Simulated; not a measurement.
A nudged elastic band was laid between two geometries of C2H8Si + H2 (13 atoms, charge 0, multiplicity 1).

The calculation used RKS revPBE-D4/def2-SVP.

```yaml
movable_images: 7
climbing_image: yes
spring: 5.0 eV/Å²
optimiser: quadratic models (default)
start_path: through a guess of the saddle point
force_threshold: 0.03 eV/Å
iteration_limit: 60
end_points: relaxed
```

First end point:

```xyz
13
Properties=species:S:1:pos:R:3
Si -0.954 -0.244 -0.023
C 0.340 -1.609 0.213
H -2.235 -0.845 -0.548
H -1.268 0.392 1.310
C -0.332 1.080 -1.228
H 1.990 1.436 1.948
H 1.225 1.407 1.990
H -0.021 -2.390 0.914
H 0.573 -2.100 -0.755
H 1.282 -1.190 0.622
H -0.110 0.634 -2.220
H 0.598 1.551 -0.848
H -1.087 1.879 -1.374
```

Last end point:

```xyz
13
Properties=species:S:1:pos:R:3
Si -1.446 0.782 0.328
C 1.547 -1.675 0.607
H -1.807 -0.676 0.219
H -2.723 1.577 0.420
C -0.427 1.339 -1.170
H 1.680 -0.607 0.867
H -0.675 0.985 1.606
H 0.998 -2.184 1.423
H 0.967 -1.758 -0.332
H 2.538 -2.150 0.473
H -0.998 1.190 -2.109
H 0.516 0.762 -1.242
H -0.170 2.415 -1.091
```

Question: What changes between the two ends?

Answer: Bonds broken: Si1–C2, H6–H7. Bonds formed: Si1–H7, C2–H6. C2H8Si + H2 becomes CH4 + CH6Si.

Question: What energy profile does the band end with?

Answer: It converged. The highest image is number 4 of 0 to 8, 270.3 kJ/mol above the first end and 298.6 kJ/mol above the last; the last end lies 28.2 kJ/mol below the first. The profile has 2 maxima (images 1, 4) with wells between them (image 2): this band takes more than one step, which may be the mechanism or a detour left from its start path. Neighbouring images differ by up to 2.6 eV, so the band resolves the path poorly. A vibrational analysis at the climbing image gives one clearly imaginary mode, 1473i cm⁻¹: a first-order saddle point. The orbitals stay closed-shell, which can raise the energy where a bond breaks towards radicals; this wasn't checked here.

```tsv
image	path coordinate (Å)	energy (kJ/mol)	Si1–C2 (Å)	H6–H7 (Å)	Si1–H7 (Å)
0	0.00	0.0	1.90	0.77	3.40
1	1.69	6.4	1.90	0.77	3.39
2	3.38	0.9	1.90	0.77	3.96
3	5.08	20.0	1.91	0.76	2.91
4	6.77	270.3	2.25	1.18	1.82
5	7.90	63.1	2.92	1.62	1.52
6	9.04	-16.9	3.49	2.06	1.50
7	10.18	-27.2	3.84	2.68	1.51
8	11.32	-28.2	3.88	2.94	1.51
```

Question: What is the geometry of the highest image?

Answer: 
```xyz
13
Properties=species:S:1:pos:R:3:forces:R:3
Si -0.669 0.160 0.179 0.01 0.00 0.01
C 0.819 -1.437 0.708 0.00 0.00 0.00
H -1.355 -1.018 -0.535 0.00 0.00 0.00
H -1.606 0.464 1.316 0.00 0.00 0.00
C -0.422 1.376 -1.249 0.00 0.00 0.00
H 0.791 -0.096 0.971 -0.01 0.01 0.00
H 0.611 1.059 1.102 0.00 0.00 0.00
H 0.102 -2.127 1.191 0.00 0.00 0.00
H 1.055 -1.765 -0.322 0.00 0.00 0.00
H 1.761 -1.425 1.304 0.00 0.00 0.00
H -1.287 1.312 -1.943 0.00 0.00 0.00
H 0.483 1.082 -1.821 0.00 0.00 0.00
H -0.284 2.417 -0.899 0.00 0.00 0.00
```

Run time: 3.5 min on 2 threads of Arm Neoverse V2, on a shared host, peak memory 0.13 GiB.
